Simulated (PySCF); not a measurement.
Cartesian coordinates (Å):
```xyz
1

Cl     0.0000     0.0000     0.0000
```
Charge 0, spin multiplicity 2.

Task: Estimate the highest occupied spin orbital and total energy that r2SCAN-D4/def2-TZVP (PySCF) returns for this input.

Result: 
```json
{
 "highest_occupied_spin_orbital": "-8.41 eV",
 "total_energy": "-460.1169 Ha"
}
```
